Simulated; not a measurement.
Molecular dynamics of AlH5S

input.yaml

```yaml
crystal:
  periodic: [false, false, false]
  atoms:
    - { symbol: Al, position_ang: [-0.9191, 0.17, -0.2172] }
    - { symbol: S, position_ang: [1.6654, -0.0218, -0.7034] }
    - { symbol: H, position_ang: [-1.8994, -0.3347, -1.2887] }
    - { symbol: H, position_ang: [-1.2254, 1.4728, 0.5438] }
    - { symbol: H, position_ang: [0.65, -0.9387, 0.4628] }
    - { symbol: H, position_ang: [-0.1374, -1.2487, 0.962] }
    - { symbol: H, position_ang: [1.866, 0.901, 0.2406] }
magnetization:
  spin_polarized: true
basis:
  gaussian: { orbitals: def2-SVP }
hamiltonian:
  xc: pbe
md:
  timestep: 0.5
  n_steps: 150
  ensemble: nve
  temperature: 100.0
  initial_velocities: maxwell_boltzmann
  seed: 145237
```

Launched with:

```bash
$ dft run input.yaml --threads 1 --pin off --max-ram 2048MiB --backend cpu --events-out ev --progress --plain --runs-dir out
```

It starts from a rough guess of a transition structure, not a stationary point.

Output, in part (one step line in 3, the closing report, with atoms numbered from 0):

```
md step     0: t =     0.00 fs  T =   100.0 K  F+E_penalty+E_count = -17498.21328583 eV  E_kin = 0.064630 eV  conserved = -17498.14865583 eV  (25 SCF iters)
md step     3: t =     1.50 fs  T =   170.6 K  F+E_penalty+E_count = -17498.25929251 eV  E_kin = 0.110241 eV  conserved = -17498.14905112 eV  (29 SCF iters)
md step     6: t =     3.00 fs  T =   248.4 K  F+E_penalty+E_count = -17498.30975767 eV  E_kin = 0.160529 eV  conserved = -17498.14922897 eV  (29 SCF iters)
md step     9: t =     4.50 fs  T =   293.5 K  F+E_penalty+E_count = -17498.33882734 eV  E_kin = 0.189695 eV  conserved = -17498.14913255 eV  (29 SCF iters)
md step    12: t =     6.00 fs  T =   321.0 K  F+E_penalty+E_count = -17498.35650621 eV  E_kin = 0.207456 eV  conserved = -17498.14905046 eV  (29 SCF iters)
md step    15: t =     7.50 fs  T =   347.4 K  F+E_penalty+E_count = -17498.37363783 eV  E_kin = 0.224505 eV  conserved = -17498.14913289 eV  (29 SCF iters)
md step    18: t =     9.00 fs  T =   361.0 K  F+E_penalty+E_count = -17498.38251257 eV  E_kin = 0.233298 eV  conserved = -17498.14921416 eV  (29 SCF iters)
md step    21: t =    10.50 fs  T =   352.5 K  F+E_penalty+E_count = -17498.37690663 eV  E_kin = 0.227817 eV  conserved = -17498.14908982 eV  (29 SCF iters)
md step    24: t =    12.00 fs  T =   345.8 K  F+E_penalty+E_count = -17498.37253844 eV  E_kin = 0.223483 eV  conserved = -17498.14905553 eV  (29 SCF iters)
md step    27: t =    13.50 fs  T =   345.3 K  F+E_penalty+E_count = -17498.37244783 eV  E_kin = 0.223158 eV  conserved = -17498.14928980 eV  (29 SCF iters)
md step    30: t =    15.00 fs  T =   312.4 K  F+E_penalty+E_count = -17498.35114497 eV  E_kin = 0.201892 eV  conserved = -17498.14925258 eV  (29 SCF iters)
md step    33: t =    16.50 fs  T =   256.9 K  F+E_penalty+E_count = -17498.31492334 eV  E_kin = 0.166061 eV  conserved = -17498.14886209 eV  (29 SCF iters)
md step    36: t =    18.00 fs  T =   253.0 K  F+E_penalty+E_count = -17498.31215947 eV  E_kin = 0.163498 eV  conserved = -17498.14866154 eV  (29 SCF iters)
md step    39: t =    19.50 fs  T =   339.5 K  F+E_penalty+E_count = -17498.36828545 eV  E_kin = 0.219406 eV  conserved = -17498.14887921 eV  (29 SCF iters)
md step    42: t =    21.00 fs  T =   473.8 K  F+E_penalty+E_count = -17498.45539428 eV  E_kin = 0.306192 eV  conserved = -17498.14920211 eV  (29 SCF iters)
md step    45: t =    22.50 fs  T =   589.7 K  F+E_penalty+E_count = -17498.53051372 eV  E_kin = 0.381142 eV  conserved = -17498.14937160 eV  (28 SCF iters)
md step    48: t =    24.00 fs  T =   647.3 K  F+E_penalty+E_count = -17498.56817759 eV  E_kin = 0.418356 eV  conserved = -17498.14982139 eV  (27 SCF iters)
md step    51: t =    25.50 fs  T =   593.5 K  F+E_penalty+E_count = -17498.53311123 eV  E_kin = 0.383573 eV  conserved = -17498.14953805 eV  (26 SCF iters)
md step    54: t =    27.00 fs  T =   583.4 K  F+E_penalty+E_count = -17498.52503222 eV  E_kin = 0.377064 eV  conserved = -17498.14796825 eV  (28 SCF iters)
md step    57: t =    28.50 fs  T =   807.7 K  F+E_penalty+E_count = -17498.67255096 eV  E_kin = 0.522008 eV  conserved = -17498.15054330 eV  (28 SCF iters)
md step    60: t =    30.00 fs  T =   888.6 K  F+E_penalty+E_count = -17498.72398295 eV  E_kin = 0.574289 eV  conserved = -17498.14969390 eV  (28 SCF iters)
md step    63: t =    31.50 fs  T =   899.5 K  F+E_penalty+E_count = -17498.72979322 eV  E_kin = 0.581378 eV  conserved = -17498.14841494 eV  (27 SCF iters)
md step    66: t =    33.00 fs  T =  1086.0 K  F+E_penalty+E_count = -17498.85068264 eV  E_kin = 0.701903 eV  conserved = -17498.14877926 eV  (27 SCF iters)
md step    69: t =    34.50 fs  T =  1343.9 K  F+E_penalty+E_count = -17499.02043153 eV  E_kin = 0.868542 eV  conserved = -17498.15188999 eV  (27 SCF iters)
md step    72: t =    36.00 fs  T =  1298.9 K  F+E_penalty+E_count = -17498.98703696 eV  E_kin = 0.839490 eV  conserved = -17498.14754705 eV  (26 SCF iters)
md step    75: t =    37.50 fs  T =  1538.8 K  F+E_penalty+E_count = -17499.14638604 eV  E_kin = 0.994548 eV  conserved = -17498.15183834 eV  (26 SCF iters)
md step    78: t =    39.00 fs  T =  1593.6 K  F+E_penalty+E_count = -17499.18055959 eV  E_kin = 1.029948 eV  conserved = -17498.15061150 eV  (27 SCF iters)
md step    81: t =    40.50 fs  T =  1440.7 K  F+E_penalty+E_count = -17499.07935827 eV  E_kin = 0.931094 eV  conserved = -17498.14826398 eV  (27 SCF iters)
md step    84: t =    42.00 fs  T =  1507.9 K  F+E_penalty+E_count = -17499.12476677 eV  E_kin = 0.974537 eV  conserved = -17498.15023026 eV  (27 SCF iters)
md step    87: t =    43.50 fs  T =  1433.1 K  F+E_penalty+E_count = -17499.07805190 eV  E_kin = 0.926235 eV  conserved = -17498.15181678 eV  (27 SCF iters)
md step    90: t =    45.00 fs  T =  1264.5 K  F+E_penalty+E_count = -17498.96477623 eV  E_kin = 0.817230 eV  conserved = -17498.14754638 eV  (27 SCF iters)
md step    93: t =    46.50 fs  T =  1412.0 K  F+E_penalty+E_count = -17499.06516004 eV  E_kin = 0.912586 eV  conserved = -17498.15257420 eV  (26 SCF iters)
md step    96: t =    48.00 fs  T =  1170.2 K  F+E_penalty+E_count = -17498.90472628 eV  E_kin = 0.756309 eV  conserved = -17498.14841703 eV  (27 SCF iters)
md step    99: t =    49.50 fs  T =  1117.1 K  F+E_penalty+E_count = -17498.87078568 eV  E_kin = 0.722004 eV  conserved = -17498.14878175 eV  (26 SCF iters)
md step   102: t =    51.00 fs  T =  1177.3 K  F+E_penalty+E_count = -17498.91377255 eV  E_kin = 0.760886 eV  conserved = -17498.15288629 eV  (26 SCF iters)
md step   105: t =    52.50 fs  T =   942.8 K  F+E_penalty+E_count = -17498.75522752 eV  E_kin = 0.609332 eV  conserved = -17498.14589556 eV  (27 SCF iters)
md step   108: t =    54.00 fs  T =  1178.0 K  F+E_penalty+E_count = -17498.91442155 eV  E_kin = 0.761347 eV  conserved = -17498.15307439 eV  (26 SCF iters)
md step   111: t =    55.50 fs  T =  1106.9 K  F+E_penalty+E_count = -17498.86446907 eV  E_kin = 0.715400 eV  conserved = -17498.14906878 eV  (26 SCF iters)
md step   114: t =    57.00 fs  T =  1099.7 K  F+E_penalty+E_count = -17498.85893528 eV  E_kin = 0.710751 eV  conserved = -17498.14818394 eV  (28 SCF iters)
md step   117: t =    58.50 fs  T =  1321.9 K  F+E_penalty+E_count = -17499.00695444 eV  E_kin = 0.854373 eV  conserved = -17498.15258105 eV  (27 SCF iters)
md step   120: t =    60.00 fs  T =  1155.3 K  F+E_penalty+E_count = -17498.89442985 eV  E_kin = 0.746674 eV  conserved = -17498.14775585 eV  (27 SCF iters)
md step   123: t =    61.50 fs  T =  1280.4 K  F+E_penalty+E_count = -17498.97957167 eV  E_kin = 0.827515 eV  conserved = -17498.15205707 eV  (26 SCF iters)
md step   126: t =    63.00 fs  T =  1297.9 K  F+E_penalty+E_count = -17498.98886897 eV  E_kin = 0.838846 eV  conserved = -17498.15002274 eV  (27 SCF iters)
md step   129: t =    64.50 fs  T =  1227.0 K  F+E_penalty+E_count = -17498.94095665 eV  E_kin = 0.793036 eV  conserved = -17498.14792033 eV  (28 SCF iters)
md step   132: t =    66.00 fs  T =  1442.0 K  F+E_penalty+E_count = -17499.08351584 eV  E_kin = 0.931972 eV  conserved = -17498.15154345 eV  (27 SCF iters)
md step   135: t =    67.50 fs  T =  1334.2 K  F+E_penalty+E_count = -17499.01300068 eV  E_kin = 0.862317 eV  conserved = -17498.15068400 eV  (26 SCF iters)
md step   138: t =    69.00 fs  T =  1244.6 K  F+E_penalty+E_count = -17498.95391966 eV  E_kin = 0.804364 eV  conserved = -17498.14955552 eV  (28 SCF iters)
md step   141: t =    70.50 fs  T =  1317.9 K  F+E_penalty+E_count = -17499.00298553 eV  E_kin = 0.851733 eV  conserved = -17498.15125289 eV  (27 SCF iters)
md step   144: t =    72.00 fs  T =  1158.4 K  F+E_penalty+E_count = -17498.89643233 eV  E_kin = 0.748644 eV  conserved = -17498.14778878 eV  (28 SCF iters)
md step   147: t =    73.50 fs  T =  1312.4 K  F+E_penalty+E_count = -17498.99823491 eV  E_kin = 0.848189 eV  conserved = -17498.15004565 eV  (28 SCF iters)
md step   150: t =    75.00 fs  T =  1362.6 K  F+E_penalty+E_count = -17499.03337513 eV  E_kin = 0.880679 eV  conserved = -17498.15269578 eV  (27 SCF iters)
Total energy: -17499.03341448 eV, -643.0776167113 hartree
Atom 0 at    -0.694723     0.202960    -0.298769 Å, force     1.592451    -0.184015    -0.325665 eV/Å
Atom 1 at     1.551125     0.087483    -0.780984 Å, force    -1.142831    -0.606683    -0.559964 eV/Å
Atom 2 at    -1.459999    -0.887375    -1.195651 Å, force    -0.230158     0.291969     0.211134 eV/Å
Atom 3 at    -0.940040     1.307427     0.823601 Å, force    -0.424320    -0.108675     0.001013 eV/Å
Atom 4 at    -1.149366    -2.874108     2.527035 Å, force     0.788791    -0.056539    -1.303922 eV/Å
Atom 5 at    -1.526374    -2.849362     3.150460 Å, force    -0.786049     0.063516     1.293174 eV/Å
Atom 6 at     1.958187     0.797067     0.266038 Å, force     0.202116     0.600426     0.684230 eV/Å
Dipole moment:    -0.265273     0.116487     0.210984 e Å
```

All steps were run. The conserved energy stayed within 0.66 meV per atom of its start (net change -0.58 meV per atom), so the integration is sound. The system heated up, since it started high on the potential surface and ran downhill. A run of 0.075 ps of so small a system gives no equilibrium averages. The orbitals stay closed-shell, which can raise the energy where a bond breaks towards radicals; this wasn't checked here.

The step under study would form Al1–H6, S2–H5 and break Al1–S2, H5–H6. These pairs go: Al1–H6 2.00 → 4.68 Å, S2–H5 1.80 → 5.20 Å, Al1–S2 2.64 → 2.30 Å, H5–H6 0.98 → 0.73 Å. In the last frame they stand as before the step (other bonds may differ from the relaxed reactants and products). It ends as AlH3S + H2. Pairs count as bonded within 1.25 times the sum of covalent radii (0.12 Å more for H–H).

Last frame:

```xyz
7
Properties=species:S:1:pos:R:3
Al -0.695 0.203 -0.299
S 1.551 0.087 -0.781
H -1.460 -0.887 -1.196
H -0.940 1.307 0.824
H -1.149 -2.874 2.527
H -1.526 -2.849 3.151
H 1.958 0.797 0.266
```

Run time: 4.5 min on 1 CPU thread of a shared host.
